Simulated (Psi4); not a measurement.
# BPH6 (SMILES [BH3-][PH3+]): HSE06/def2-SVPD

What is the energy change on altering one bond length of BPH6 at HSE06/def2-SVPD? 

Program for the calculation: Psi4 1.11.

1 further run of the same task is left out (set aside as unsound or not needed). Runs told in other sessions of the task aren't counted.

## Step 1: The molecule

BPH6 has 8 atoms, charge 0, and is taken as a singlet. As SMILES, `[BH3-][PH3+]`. The coordinates come from a PBE0-D4/def2-TZVP relaxation.

Bond lengths: B1–P2 1.910 Å, B1–H3 1.209 Å, B1–H4 1.209 Å, B1–H5 1.209 Å, P2–H6 1.408 Å, P2–H7 1.409 Å, P2–H8 1.408 Å. Some angles: B1–P2–H6 118.0°, B1–P2–H7 118.1°, B1–P2–H8 118.0°, P2–B1–H3 103.8°, P2–B1–H4 103.8°, P2–B1–H5 103.8°, H6–P2–H7 99.7°, H6–P2–H8 99.7°, H7–P2–H8 99.7°, H3–B1–H4 114.5°.

## Step 2: Energy and gradient at HSE06/def2-SVPD

Contents of job.in:

```
memory 1.6 GB

molecule molecule1 {
  0 1
  B     -0.556100     0.227200    -0.914000
  P      0.433900    -0.181600     0.667700
  H     -1.693400     0.343100    -0.520100
  H     -0.367800    -0.730200    -1.628000
  H     -0.055500     1.254200    -1.309900
  H      0.418800     0.755700     1.718800
  H      1.823100    -0.380300     0.547100
  H      0.089200    -1.345200     1.382600
  symmetry c1
}

set basis def2-SVPD
set reference rks
set puream true
set e_convergence 1e-09
set d_convergence 1e-08
set scf_type pk
set dft_radial_points 99
set dft_spherical_points 590

gradient("hse06")
```

Run with:

```
$ psi4 job.in job.out -n 1
```

job.out (excerpt; [...] marks lines left out):

```text
[...]
  Running in c1 symmetry.
[...]
  Nuclear repulsion =   59.544517156228110
[...]
  Multiplicity = 1
[...]
  Nalpha       = 13
  Nbeta        = 13
[...]
    Number of basis functions: 92
[...]
   @RKS iter   1:  -369.31131834533829   -1.35327e-01   5.47022e-03 DIIS/ADIIS
[...]
   @RKS iter   9:  -369.50293023559357   -5.12728e-11   5.70459e-09 DIIS
[...]
    Orbital Energies [Eh]
    ---------------------
    Doubly Occupied:
       1A    -77.257418     2A     -6.712379     3A     -6.656804
       4A     -4.796591     5A     -4.796590     6A     -4.793109
       7A     -0.707267     8A     -0.502974     9A     -0.437294
      10A     -0.437274    11A     -0.316438    12A     -0.300530
      13A     -0.300522
[...]
  @RKS Final Energy:  -369.50293023559357
   => Energetics <=
    Nuclear Repulsion Energy =             59.5445171562281104
    One-Electron Energy =                -625.8961939551766136
    Two-Electron Energy =                 219.4418082083320485
    DFT Exchange-Correlation Energy =     -22.5930616449772010
    Empirical Dispersion Energy =           0.0000000000000000
    VV10 Nonlocal Energy =                  0.0000000000000000
    Total Energy =                       -369.5029302355935670
[...]
 Multipole Moments:
 ------------------------------------------------------------------------------------
     Multipole            Electronic (a.u.)      Nuclear  (a.u.)        Total (a.u.)
 ------------------------------------------------------------------------------------
 L = 1.  Multiply by 2.5417464519 to convert [e a0] to [Debye]
 Dipole X            :          1.0827326           -0.2562415            0.8264911
 Dipole Y            :         -0.4474544            0.1061634           -0.3412911
 Dipole Z            :          1.7289001           -0.4084037            1.3204964
 Magnitude           :                                                    1.5947657
[...]
  -Total Gradient:
     Atom            X                  Y                   Z
    ------   -----------------  -----------------  -----------------
       1        0.000067025461    -0.000056904812     0.000106072625
       2        0.000849801699    -0.000313949674     0.001390513605
       3        0.004004962200    -0.000440663313    -0.001179846197
       4       -0.000546861821     0.003258690436     0.002622883104
       5       -0.001604633860    -0.003561279184     0.001525770141
       6        0.000074992949    -0.002659937888    -0.002913836811
       7       -0.003840109685     0.000537739568     0.000397415597
       8        0.000998376890     0.003234912750    -0.001943565634
[...]
```

Wall time 31 s (1 thread of Intel Xeon 6975P-C (Granite Rapids), shared host); peak memory 1 GiB.

## Step 3: The distorted shape at the same level

Contents of job.py:

```python
import psi4

psi4.set_memory('1600 MB')
psi4.set_num_threads(1)
psi4.core.set_output_file('psi4.out', False)

geom = psi4.geometry("""
0 1
B     -0.706277    -0.080894    -0.795232
P      0.283723    -0.489694     0.786468
H     -1.843577     0.035006    -0.401332
H     -0.517977    -1.038294    -1.509232
H     -0.055500     1.254200    -1.309900
H      0.268623     0.447606     1.837568
H      1.672923    -0.688394     0.665868
H     -0.060977    -1.653294     1.501368
symmetry c1
""")

options = {'basis': 'def2-SVPD', 'reference': 'rks', 'puream': True, 'e_convergence': 1e-09, 'd_convergence': 1e-08, 'scf_type': 'pk', 'dft_radial_points': 99, 'dft_spherical_points': 590}
psi4.set_options(options)

E, wfn = psi4.gradient('hse06', return_wfn=True)
psi4.oeprop(wfn, 'MULLIKEN_CHARGES', 'MAYER_INDICES', 'QUADRUPOLE')
print('gradient / Eh bohr^-1')
print(E.np.round(6))
print(f'energy = {wfn.energy():.10f} Eh')
```

Run with:

```
$ python job.py
```

psi4.out (excerpt; [...] marks lines left out):

```text
[...]
  Running in c1 symmetry.
[...]
  Nuclear repulsion =   58.646858938689455
[...]
  Multiplicity = 1
[...]
  Nalpha       = 13
  Nbeta        = 13
[...]
    Number of basis functions: 92
[...]
   @RKS iter   1:  -369.30030349424243   -1.91557e-01   5.16347e-03 ADIIS/DIIS
[...]
   @RKS iter  10:  -369.47398380233608   -1.10845e-11   4.21485e-09 DIIS
[...]
  @RKS Final Energy:  -369.47398380233608
   => Energetics <=
    Nuclear Repulsion Energy =             58.6468589386894550
    One-Electron Energy =                -623.9945308109784037
    Two-Electron Energy =                 218.4078527551495483
    DFT Exchange-Correlation Energy =     -22.5341646851966431
    Empirical Dispersion Energy =           0.0000000000000000
    VV10 Nonlocal Energy =                  0.0000000000000000
    Total Energy =                       -369.4739838023360790
[...]
  -Total Gradient:
     Atom            X                  Y                   Z
    ------   -----------------  -----------------  -----------------
       1       -0.023362906798    -0.049124391884     0.019602206905
       2       -0.002850022219    -0.005338632252     0.001829936392
       3        0.002816895471    -0.003654513370     0.000699216988
       4       -0.001603286007    -0.000062962647     0.004391020303
       5        0.026008435637     0.055905272585    -0.023041428299
       6        0.000514670339    -0.002471552275    -0.002557805701
       7       -0.003391791213     0.000719204261     0.000746708075
       8        0.001871208420     0.004025849563    -0.001664341234
[...]
  Mulliken Charges: (a.u.)
   Center  Symbol    Alpha    Beta     Spin     Total
       1     B     2.95436  2.95436  0.00000 -0.90872
       2     P     7.76840  7.76840  0.00000 -0.53680
       3     H     0.37495  0.37495  0.00000  0.25010
       4     H     0.37489  0.37489  0.00000  0.25022
       5     H     0.45488  0.45488  0.00000  0.09023
       6     H     0.35738  0.35738  0.00000  0.28523
       7     H     0.35735  0.35735  0.00000  0.28529
       8     H     0.35778  0.35778  0.00000  0.28444
   Total alpha = 13.00000, Total beta = 13.00000, Total charge =  0.00000
[...]
```

Standard output:

```text
gradient / Eh bohr^-1
[[-2.3363e-02 -4.9124e-02  1.9602e-02]
 [-2.8500e-03 -5.3390e-03  1.8300e-03]
 [ 2.8170e-03 -3.6550e-03  6.9900e-04]
 [-1.6030e-03 -6.3000e-05  4.3910e-03]
 [ 2.6008e-02  5.5905e-02 -2.3041e-02]
 [ 5.1500e-04 -2.4720e-03 -2.5580e-03]
 [-3.3920e-03  7.1900e-04  7.4700e-04]
 [ 1.8710e-03  4.0260e-03 -1.6640e-03]]
energy = -369.4739838023 Eh
```

Run time: 33 s. Hardware: 1 thread of Intel Xeon 6975P-C (Granite Rapids), shared host; peak memory 0.99 GiB.

## Step 4: What came out

At HSE06/def2-SVPD:

```
                                                         quantity          value
                                        first shape: total energy  -369.50293 Eh
                                       first shape: dipole moment         4.05 D
                                         first shape: HOMO energy       -8.18 eV
                                         first shape: LUMO energy       -0.24 eV
                                       first shape: HOMO–LUMO gap        7.93 eV
                            first shape: largest force on an atom     0.217 eV/Å
                                    distorted shape: total energy  -369.47398 Eh
                                   distorted shape: dipole moment         4.31 D
                                     distorted shape: HOMO energy       -7.34 eV
                                     distorted shape: LUMO energy       -0.31 eV
                                   distorted shape: HOMO–LUMO gap        7.03 eV
                        distorted shape: largest force on an atom     3.385 eV/Å
energy change with the B1–H5 bond stretched from 1.209 to 1.572 Å       0.788 eV
```

**Reading.** With the B1–H5 bond stretched from 1.209 to 1.572 Å the energy rises by 0.79 eV (76.0 kJ/mol). The first shape isn't relaxed at this level, so the change isn't measured from a minimum. Mulliken charges (distorted shape) run from -0.91 on B1 to +0.29 on H7; in a basis this large or diffuse they mean little.
